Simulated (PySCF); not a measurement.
**Calculated NMR parameters of C=C/C=C\C**

* Formula: C5H8
* SMILES: C=C/C=C\C
* Point group of the computed structure: C1
* Degrees of unsaturation: 2
* Carbon signals: 5
* Proton signals: 6

Mapped SMILES: `[CH2:1]=[CH:2]/[CH:3]=[CH:4]\[CH3:5]`; H(Xn) means a hydrogen on atom n. Ha(C1) is cis to C3; Hb(C1) is trans to C3.

All values are calculated (PySCF 2.14): geometry from PBE0-D3(BJ)/def2-TZVP, σ from GIAO-PBE0/pcSseg-2. Single conformer, gas phase, non-relativistic, fast rotation and ring inversion assumed for equivalent nuclei.

Referencing at the same level of theory: ¹H, ¹³C vs TMS.

| carbon | δC, type | δH (multiplicity) | HMBC from (2–3 bonds) | span of the C tensor (ppm) |
| --- | --- | --- | --- | --- |
| C1 | 126.6, CH2 | Ha(C1) 5.49 (m); Hb(C1) 5.39 (m) | H(C2), H(C3) | 209 |
| C2 | 144.0, CH | 7.26 (m) | H(C3), H(C4), Ha(C1), Hb(C1) | 251 |
| C3 | 141.8, CH | 6.46 (m) | H(C2), H(C4), Ha(C1), Hb(C1), H(C5) | 204 |
| C4 | 140.0, CH | 5.87 (m) | H(C2), H(C3), H(C5) | 221 |
| C5 | 16.3, CH3 | 1.90 (d) | H(C3), H(C4) | 32 |

1. Carbon types of the structure: 3 × CH, 1 × CH2, 1 × CH3, which accounts for all hydrogens.
2. δC 144.0, 141.8, 140.0: alkene CH; an sp2 carbon of a C=C bond.
3. δC 126.6: terminal =CH2 carbon; as expected for a trigonal carbon in a double bond.
4. δC 16.3: allylic methyl carbon; a saturated carbon with 1 carbon neighbour and no heteroatom attached.
5. δH 5.49, 5.39: hydrogen on a terminal =CH2 carbon; olefinic region.
6. δH 1.90: hydrogen on an allylic methyl carbon; allylic position.

Shifts are as computed. Against solution values, carbons near 30 ppm lie about +3 ppm off and those near 130 ppm about +9 ppm. Of 1211 compounds with measured shifts, 218 miss one by over three times the rms of a fit or turn the order of signals round; such compounds aren't used in these exercises. Multiplicities follow the n + 1 count of equivalent neighbours, as no J values were calculated; m marks all less simple cases, F and P coupling included.

Run time: the PBE0/pcSseg-2 NMR shielding run behind this (13 atoms in its input) needed 24 s on 2 threads of Intel Xeon Platinum 8375C, with a peak memory of 1.9 GiB. The host was shared with other jobs.
